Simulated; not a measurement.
# CH3Cl + H2: molecular dynamics, part 2 of 2

Purpose: to follow the two partners and see whether they stay together, part or react. The start is relaxed first. Runs: 100 steps of 0.5 fs at constant energy, with velocities drawn for 700 K; 100 steps of 0.25 fs under a Langevin thermostat at 500 K; 100 steps of 0.25 fs under a Langevin thermostat at 200 K. SMILES of the start: [H][H].CCl.

RKS B3LYP/def2-SVP. The steps go on from the part before.

**10. Frames from the trajectory**

Extended XYZ, with forces in eV/Å:

```xyz
7
time_fs=3.0 T=249 dE=0.1444
H     0.103   -0.292   -3.085   -0.349    0.756    0.165
H    -0.221    0.409   -2.934    0.350   -0.756   -0.167
C    -0.083    0.058    1.093    2.281    0.734   -2.310
Cl    1.102   -0.844    2.093   -0.043   -0.048    0.103
H     0.070    1.147    1.269   -0.280   -0.502    0.095
H    -1.069   -0.263    1.331   -1.155   -0.343    0.164
H     0.203   -0.123   -0.032   -0.804    0.159    1.950
7
time_fs=6.2 T=220 dE=0.0831
H     0.036   -0.232   -3.163    0.362   -0.886   -0.267
H    -0.231    0.423   -2.963   -0.361    0.887    0.268
C    -0.061    0.059    1.066   -0.189    0.046    0.802
Cl    1.099   -0.848    2.098   -0.028   -0.053    0.101
H     0.097    1.125    1.245   -0.303    0.214    0.392
H    -1.104   -0.276    1.308    0.753    0.312   -0.415
H     0.256   -0.080    0.049   -0.233   -0.520   -0.881
7
time_fs=9.5 T=286 dE=0.0634
H    -0.066   -0.253   -3.232   -0.259    0.896    0.340
H    -0.273    0.462   -2.964    0.260   -0.895   -0.339
C    -0.043    0.061    1.048    0.169    0.248    1.167
Cl    1.098   -0.857    2.104   -0.116    0.081    0.036
H     0.077    1.133    1.244   -0.155    0.052    0.279
H    -1.067   -0.279    1.251    0.077    0.046   -0.182
H     0.286   -0.095    0.049    0.025   -0.427   -1.299
7
time_fs=12.5 T=359 dE=0.0759
H    -0.190   -0.223   -3.269    0.073   -0.474   -0.174
H    -0.296    0.470   -3.010   -0.073    0.475    0.175
C    -0.032    0.067    1.036    2.433    0.612   -0.778
Cl    1.097   -0.864    2.113   -0.271    0.183   -0.034
H     0.053    1.152    1.281   -0.067   -0.580   -0.177
H    -1.011   -0.287    1.173   -1.663   -0.583    0.288
H     0.323   -0.143   -0.010   -0.434    0.369    0.700
7
time_fs=15.5 T=441 dE=0.0790
H    -0.300   -0.216   -3.337   -0.015    0.300    0.128
H    -0.336    0.495   -3.043    0.016   -0.300   -0.126
C    -0.010    0.079    1.015    0.393   -0.738   -0.111
Cl    1.094   -0.869    2.124   -0.421    0.281   -0.171
H     0.017    1.140    1.325    0.177   -0.272   -0.484
H    -1.032   -0.305    1.092   -0.140   -0.070    0.347
H     0.325   -0.189   -0.013   -0.009    0.798    0.418
7
time_fs=18.8 T=333 dE=0.2295
H    -0.427   -0.204   -3.394    0.016    0.158    0.078
H    -0.359    0.488   -3.072   -0.015   -0.158   -0.076
C     0.019    0.094    0.995   -2.128   -2.236    1.872
Cl    1.083   -0.870    2.140   -0.404    0.286   -0.312
H    -0.010    1.098    1.370    0.350    0.981   -0.377
H    -1.056   -0.316    1.043    1.315    0.438    0.313
H     0.325   -0.177    0.021    0.866    0.532   -1.498
7
time_fs=22.0 T=455 dE=0.1117
H    -0.575   -0.202   -3.439   -0.204   -0.640   -0.314
H    -0.370    0.436   -3.121    0.205    0.640    0.315
C     0.031    0.100    0.988    1.335   -0.614   -0.064
Cl    1.073   -0.871    2.149   -0.324    0.317   -0.376
H     0.004    1.129    1.368    0.279    0.081   -0.504
H    -0.951   -0.306    1.034   -1.205   -0.511    0.166
H     0.418   -0.100   -0.047   -0.087    0.727    0.777
7
time_fs=25.0 T=421 dE=0.0786
H    -0.701   -0.238   -3.474    0.452    0.881    0.417
H    -0.367    0.415   -3.169   -0.451   -0.880   -0.417
C     0.056    0.101    0.986    1.373    0.079   -0.411
Cl    1.062   -0.870    2.151    0.038    0.272   -0.258
H     0.046    1.156    1.314   -0.004   -0.288   -0.117
H    -0.911   -0.348    1.058   -1.040   -0.151   -0.198
H     0.479    0.003   -0.058   -0.368    0.088    0.985
```

On run 2: Against a set 500 K the second half averages 387 K with a spread of 52 K; 19 meV/atom has gone into potential energy, and a thermostat that acts over some 50 fs has not made it up in 25 fs. The bonds all hold. The partners' closest contact goes from 3.00 to 3.25 Å; so short a run doesn't show whether they stay bound.

**11. Run 3**

100 steps of 0.25 fs under a Langevin thermostat at 200 K, starting from the last frame of an earlier run, with new velocities.

The input, input.yaml:

```yaml
crystal:
  periodic: [false, false, false]
  atoms:
    - { symbol: H, position_ang: [-0.701112, -0.237636, -3.474143] }
    - { symbol: H, position_ang: [-0.366832, 0.415024, -3.168645] }
    - { symbol: C, position_ang: [0.056178, 0.100549, 0.986244] }
    - { symbol: Cl, position_ang: [1.062422, -0.869743, 2.151094] }
    - { symbol: H, position_ang: [0.046245, 1.156433, 1.31371] }
    - { symbol: H, position_ang: [-0.911288, -0.348032, 1.057785] }
    - { symbol: H, position_ang: [0.479295, 0.002655, -0.057761] }
basis:
  gaussian: { orbitals: def2-SVP }
hamiltonian:
  xc: b3lyp
md:
  timestep: 0.25
  n_steps: 100
  ensemble: nvt_langevin
  temperature: 200.0
  initial_velocities: maxwell_boltzmann
  seed: 555183
  friction: 0.05
scf:
  lower_state_search: "off"
```

The run is started by

```sh
> dft run input.yaml --threads 1 --pin off --max-ram 2048MiB --backend cpu --events-out ev --progress --plain --runs-dir out
```

Standard output, shortened:

```text
Warning: RAYON_NUM_THREADS=1 ignored (pool sized by the plan → 1); use --threads N
[...]
Functional definition: B3LYP
[...]
604 factors; integrals over basis functions are off by at most 3.8e-4 eV
[...]
mean field -13636.10558307 eV, -501.1176372936 hartree, gradient 1.1e-6 eV, S^2 0.000000; 0 other end points of the search recorded, 0 dependent functions left out
[...]
reference -13636.10581536 eV, -501.1176458298 hartree; 14, 14 occupied and 43, 43 virtual orbitals, 604 factors
md step     0: t =     0.00 fs  T =   171.4 K  F+E_penalty+E_count = -13636.10558307 eV  E_kin = 0.155112 eV  (12 SCF iters)
[...]
md step    12: t =     3.00 fs  T =   126.5 K  F+E_penalty+E_count = -13636.09387617 eV  E_kin = 0.114428 eV  (12 SCF iters)
[...]
md step    24: t =     6.00 fs  T =   125.6 K  F+E_penalty+E_count = -13636.06396550 eV  E_kin = 0.113637 eV  (12 SCF iters)
[...]
md step    36: t =     9.00 fs  T =   161.7 K  F+E_penalty+E_count = -13636.10286344 eV  E_kin = 0.146316 eV  (12 SCF iters)
[...]
md step    48: t =    12.00 fs  T =   187.3 K  F+E_penalty+E_count = -13636.11121553 eV  E_kin = 0.169490 eV  (12 SCF iters)
md step    49: t =    12.25 fs  T =   157.6 K  F+E_penalty+E_count = -13636.11430518 eV  E_kin = 0.142638 eV  (12 SCF iters)
```

**12. The log goes on: dynamics from the last frame of an earlier run**

The log, continued, shortened:

```text
md step    50: t =    12.50 fs  T =   162.3 K  F+E_penalty+E_count = -13636.11932046 eV  E_kin = 0.146880 eV  (12 SCF iters)
[...]
md step    62: t =    15.50 fs  T =   199.0 K  F+E_penalty+E_count = -13636.12839279 eV  E_kin = 0.180030 eV  (13 SCF iters)
[...]
md step    74: t =    18.50 fs  T =   193.2 K  F+E_penalty+E_count = -13636.13509782 eV  E_kin = 0.174810 eV  (12 SCF iters)
[...]
md step    86: t =    21.50 fs  T =   176.7 K  F+E_penalty+E_count = -13636.09660891 eV  E_kin = 0.159859 eV  (13 SCF iters)
[...]
md step    98: t =    24.50 fs  T =   219.5 K  F+E_penalty+E_count = -13636.10020746 eV  E_kin = 0.198578 eV  (13 SCF iters)
[...]
md step    99: t =    24.75 fs  T =   228.5 K  F+E_penalty+E_count = -13636.11120437 eV  E_kin = 0.206731 eV  (13 SCF iters)
[...]
md step   100: t =    25.00 fs  T =   252.7 K  F+E_penalty+E_count = -13636.12205111 eV  E_kin = 0.228680 eV  (12 SCF iters)
Total energy: -13636.12228671 eV, -501.1182511408 hartree
Atom 0 at    -0.943102    -0.543891    -3.718621 Å, force     0.389623     0.374539     0.332600 eV/Å
Atom 1 at    -0.462959    -0.082700    -3.312739 Å, force    -0.389087    -0.373966    -0.333295 eV/Å
Atom 2 at     0.068491     0.035507     1.046393 Å, force    -0.167196     0.686713    -1.311998 eV/Å
Atom 3 at     1.066290    -0.936372     2.151829 Å, force     0.114444    -0.062497    -0.005194 eV/Å
Atom 4 at    -0.017702     1.082735     1.429374 Å, force    -0.074973    -0.676710    -0.094604 eV/Å
Atom 5 at    -0.927623    -0.437699     0.920361 Å, force     0.278612     0.242155     0.288296 eV/Å
Atom 6 at     0.516609     0.096893     0.002713 Å, force    -0.151423    -0.190233     1.124194 eV/Å
Dipole moment:    -0.204123     0.193027    -0.227124 e Å
Checks for a lower state left out: stability, starts, cluster_reference, orbital_swaps, neighbouring_geometries, increment
```

It took 54 s on 1 thread of Intel Xeon 6975P-C (Granite Rapids), shared host; peak memory 0.11 GiB.

**13. The trajectory**

The trajectory, every 4 steps (energies from step 0):

```csv
time (fs),T (K),potential energy change (meV/atom),closest contact of the partners (Å)
0.0,171,0.0,3.25
1.0,85,7.5,3.23
2.0,64,7.8,3.23
3.0,126,1.7,3.25
4.0,196,-1.6,3.29
5.0,159,2.8,3.33
6.0,126,5.9,3.36
7.0,116,6.2,3.37
8.0,168,2.8,3.36
9.0,162,0.4,3.35
10.0,170,-1.4,3.35
11.0,172,-1.3,3.36
12.0,187,-0.8,3.38
13.0,208,-3.7,3.41
14.0,237,-5.8,3.43
15.0,208,-4.1,3.46
16.0,190,-2.9,3.48
17.0,179,-2.9,3.50
18.0,176,-3.7,3.50
19.0,210,-5.0,3.49
20.0,176,-5.3,3.47
21.0,183,-1.5,3.45
22.0,177,4.1,3.44
23.0,180,7.2,3.44
24.0,201,3.6,3.44
25.0,253,-2.4,3.46
```

time (fs), T (K) and a bar:
```
      0.0        171 ################
      1.0         85 ##
      2.2         74 
      3.2        153 #############
      4.2        209 #######################
      5.5        148 ############
      6.5        127 #########
      7.5        135 ##########
      8.8        175 #################
      9.8        154 #############
     10.8        184 ###################
     12.0        187 ###################
     13.0        208 ######################
     14.2        221 #########################
     15.2        200 #####################
     16.2        185 ###################
     17.5        178 #################
     18.5        193 ####################
     19.5        185 ###################
     20.8        187 ###################
     21.8        183 ##################
     22.8        169 ################
     24.0        201 #####################
     25.0        253 ##############################
```

**14. Frames from the trajectory**

Positions (Å) and forces (eV/Å):

```xyz
7
time_fs=3.0 T=126 dE=0.0117
H    -0.717   -0.251   -3.446   -0.111   -0.212   -0.088
H    -0.387    0.370   -3.176    0.113    0.213    0.088
C     0.052    0.103    0.981    1.538   -0.736   -0.671
Cl    1.062   -0.872    2.153    0.020    0.360   -0.287
H     0.021    1.140    1.319   -0.039    0.140   -0.063
H    -0.889   -0.395    1.025   -1.224   -0.092   -0.087
H     0.477   -0.021   -0.064   -0.296    0.328    1.108
7
time_fs=6.2 T=131 dE=0.0445
H    -0.749   -0.297   -3.453   -0.025   -0.053   -0.017
H    -0.428    0.341   -3.193    0.026    0.054    0.018
C     0.062    0.100    0.976   -1.605   -1.150    2.536
Cl    1.062   -0.882    2.150    0.054    0.411   -0.225
H    -0.035    1.132    1.334    0.175   -0.026   -0.157
H    -0.925   -0.428    1.022    0.434    0.676   -0.238
H     0.469   -0.024    0.024    0.942    0.087   -1.916
7
time_fs=9.5 T=146 dE=-0.0037
H    -0.796   -0.354   -3.471    0.512    0.953    0.391
H    -0.442    0.307   -3.203   -0.511   -0.952   -0.391
C     0.061    0.096    0.989    0.348   -0.677   -0.162
Cl    1.064   -0.892    2.148   -0.101    0.480   -0.147
H    -0.072    1.138    1.324    0.355   -0.183   -0.047
H    -0.905   -0.403    0.979   -0.402   -0.006   -0.126
H     0.529   -0.013   -0.015   -0.202    0.386    0.481
7
time_fs=12.5 T=162 dE=-0.0137
H    -0.809   -0.366   -3.493   -0.476   -0.846   -0.397
H    -0.476    0.225   -3.213    0.477    0.847    0.397
C     0.059    0.082    1.004    0.601   -0.285   -0.821
Cl    1.067   -0.900    2.146   -0.191    0.372    0.013
H    -0.077    1.131    1.333    0.332   -0.348    0.037
H    -0.922   -0.399    0.940   -0.112   -0.048   -0.074
H     0.586    0.014    0.006   -0.631    0.309    0.845
7
time_fs=15.5 T=199 dE=-0.0228
H    -0.853   -0.435   -3.561    0.414    0.642    0.374
H    -0.469    0.160   -3.217   -0.414   -0.641   -0.375
C     0.060    0.066    1.014   -0.781   -0.499    0.298
Cl    1.067   -0.907    2.143   -0.129    0.153    0.232
H    -0.056    1.108    1.346    0.130   -0.110    0.189
H    -0.951   -0.413    0.918    0.747    0.330    0.019
H     0.601    0.030    0.081    0.033    0.125   -0.736
7
time_fs=18.8 T=219 dE=-0.0321
H    -0.880   -0.467   -3.593   -0.516   -0.649   -0.449
H    -0.477    0.039   -3.241    0.517    0.650    0.448
C     0.060    0.053    1.025    0.293   -0.481   -0.222
Cl    1.063   -0.916    2.144   -0.035   -0.036    0.291
H    -0.011    1.079    1.358   -0.203    0.475    0.431
H    -0.916   -0.420    0.890   -0.176    0.029    0.127
H     0.594    0.051    0.085    0.120    0.012   -0.626
7
time_fs=22.0 T=177 dE=0.0285
H    -0.922   -0.521   -3.652    0.294    0.316    0.246
H    -0.462   -0.026   -3.272   -0.293   -0.315   -0.246
C     0.063    0.039    1.039    1.849    1.665   -1.481
Cl    1.062   -0.924    2.148    0.083   -0.121    0.186
H    -0.002    1.108    1.400   -0.184   -1.027   -0.139
H    -0.885   -0.425    0.897   -1.165   -0.383    0.096
H     0.577    0.084    0.009   -0.584   -0.135    1.339
7
time_fs=25.0 T=253 dE=-0.0165
H    -0.943   -0.544   -3.719    0.390    0.374    0.333
H    -0.463   -0.083   -3.313   -0.389   -0.374   -0.333
C     0.069    0.035    1.046   -0.167    0.687   -1.312
Cl    1.066   -0.936    2.152    0.114   -0.062   -0.005
H    -0.018    1.083    1.429   -0.075   -0.677   -0.095
H    -0.928   -0.438    0.920    0.279    0.242    0.288
H     0.517    0.097    0.003   -0.151   -0.190    1.124
```

On run 3: Against a set 200 K the second half averages 195 K with a spread of 21 K. The bonds all hold. The partners' closest contact goes from 3.25 to 3.46 Å; so short a run doesn't show whether they stay bound.

**15. Outcome**

This closing draws on all 2 parts.

| quantity | value |
| --- | --- |
| relaxation of the start | 10 moves, 0.022 eV lower |
| run 1: length | 100 steps of 0.5 fs |
| run 1: temperature, first and last step | 700 and 419 K |
| run 1: temperature, second half | mean 463 K, from 251 to 607 K |
| run 1: potential energy, second half | +22 meV/atom from this run's first step |
| run 1: largest change of the total energy | 1.02 meV/atom |
| run 1: bonds formed or broken | 0 |
| run 2: length | 100 steps of 0.25 fs |
| run 2: temperature, first and last step | 429 and 421 K |
| run 2: temperature, second half | mean 387 K, from 307 to 499 K |
| run 2: potential energy, second half | +19 meV/atom from this run's first step |
| run 2: bonds formed or broken | 0 |
| run 3: length | 100 steps of 0.25 fs |
| run 3: temperature, first and last step | 171 and 253 K |
| run 3: temperature, second half | mean 195 K, from 160 to 253 K |
| run 3: potential energy, second half | -2 meV/atom from this run's first step |
| run 3: bonds formed or broken | 0 |

Mean temperatures of the second halves: 463 K, 387 K, 195 K. No bond formed or broke in any run. In the last run: the partners' closest contact goes from 3.25 to 3.46 Å; so short a run doesn't show whether they stay bound. 25 fs on 7 atoms is far too short and small for converged averages. The nuclei move classically, without zero-point motion, which matters most for hydrogen.
